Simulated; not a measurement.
Input file:

```yaml
crystal:
  periodic: [false, false, false]
  atoms:
    - {symbol: O, position_ang: [0.000000, 0.000000, 0.000000]}
    - {symbol: Li, position_ang: [0.000000, 0.000000, 1.681000]}
basis:
  gaussian: {orbitals: cc-pVDZ}
magnetization: {spin_polarized: true, initial_magnetization: 1}
hamiltonian: {xc: {name: PBE}}
correlation: {method: ccsd_t, electrons: outside_noble_gas}
scf: {omitted_lower_state_checks: [cluster_reference]}
```

```sh
$ dft run in.yaml --threads 1 --pin off --events-out ev --progress --plain --max-ram 2393MiB
```

(1) Roughly how long does this take on 1 thread of AMD EPYC 7B13, shared host, and how much host memory?

```
these checks for a lower state are left out or cut short: cluster_reference
257 factors; integrals over basis functions are off by at most 6.4e-4 eV
mean field evaluation 1: about -2242.9748 eV, gradient 3.0e1 eV
mean field evaluation 2: about -2242.9740 eV, gradient 3.0e1 eV
mean field evaluation 4: about -2246.6386 eV, gradient 6.4e0 eV
mean field evaluation 8: about -2246.9910 eV, gradient 2.2e-1 eV
mean field evaluation 16: about -2246.9912 eV, gradient 6.1e-8 eV
mean field evaluation 32: about -2246.7348 eV, gradient 1.8e-2 eV
mean field evaluation 64: about -2246.9901 eV, gradient 6.9e-2 eV
mean field evaluation 96: about -2150.5173 eV, gradient 5.3e1 eV
mean field -2246.99121464 eV, -82.5754040726 hartree, gradient 9.6e-8 eV, S^2 0.753771; 7 other end points of the search recorded, 0 dependent functions left out
2 core orbitals not correlated: weight in the atoms' cores, before any rotation towards them, 1.000 or more for the frozen orbitals, at most 0.000 for the correlated occupied ones
reference -2238.72210308 eV, -82.2715198278 hartree; 4, 3 occupied and 22, 23 virtual orbitals, 257 factors
second order -4.48563916 eV of doubles, -0.21693684 eV of singles
cycle   1  -4.56311971 eV  change    1.3e-1 eV  update   8.4e-2
cycle   2  -4.69370793 eV  change   -1.3e-1 eV  update   4.6e-2
cycle   3  -4.73723451 eV  change   -4.4e-2 eV  update   8.1e-3
cycle   4  -4.74812613 eV  change   -1.1e-2 eV  update   5.0e-3
cycle   5  -4.74872876 eV  change   -6.0e-4 eV  update   2.4e-3
cycle   6  -4.74847797 eV  change    2.5e-4 eV  update   1.3e-3
cycle   7  -4.74888239 eV  change   -4.0e-4 eV  update   6.8e-4
cycle   8  -4.74912737 eV  change   -2.4e-4 eV  update   3.1e-4
cycle   9  -4.74912577 eV  change    1.6e-6 eV  update   1.4e-4
cycle  10  -4.74908660 eV  change    3.9e-5 eV  update   5.9e-5
cycle  11  -4.74908759 eV  change   -9.9e-7 eV  update   2.2e-5
cycle  12  -4.74908581 eV  change    1.8e-6 eV  update   1.1e-5
cycle  13  -4.74908990 eV  change   -4.1e-6 eV  update   5.7e-6
perturbative correction -0.09671564 eV, -0.0035542341 hartree
Total energy: -2243.56790862 eV, -82.4495998968 hartree
Checks for a lower state left out: cluster_reference
```

## Answers

(1) 2.3 s wall and 0.1 GiB.
